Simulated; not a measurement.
Spinel ZnGa₂O₄

These are PBE (PAW) values and carry that method's errors.

Settings: plane-wave cutoff 500 eV, 6×6×6 k mesh, gaussian smearing 0.02 eV, scalar-relativistic PAW data made under PBE.

Cell (relaxed at this level):

```cif
data_Ga16O32Zn8
_chemical_formula_sum 'Zn8 Ga16 O32'
_space_group_name_H-M_alt 'Fd-3m :1'
_space_group_IT_number 227
_space_group_name_Hall 'F 4d 2 3 -1d'
_cell_length_a 8.44807
_cell_length_b 8.44807
_cell_length_c 8.44807
_cell_angle_alpha 90.000
_cell_angle_beta 90.000
_cell_angle_gamma 90.000
loop_
_atom_site_label
_atom_site_type_symbol
_atom_site_symmetry_multiplicity
_atom_site_Wyckoff_symbol
_atom_site_fract_x
_atom_site_fract_y
_atom_site_fract_z
_atom_site_occupancy
Zn1 Zn 8 b 0.50000 0.50000 0.50000 1
Ga1 Ga 16 c 0.12500 0.12500 0.12500 1
O1 O 32 e 0.36338 0.36338 0.36338 1
```
(The calculation used a cell of 14 atoms; values per cell refer to that cell.)

```yaml
band_gap: 2.34 eV (on the SCF k mesh)
```

Spin–orbit coupling is not included.

Static lattice: no zero-point or thermal effects.

The result took very roughly 50 core-seconds.

The program is an electronic-structure code.
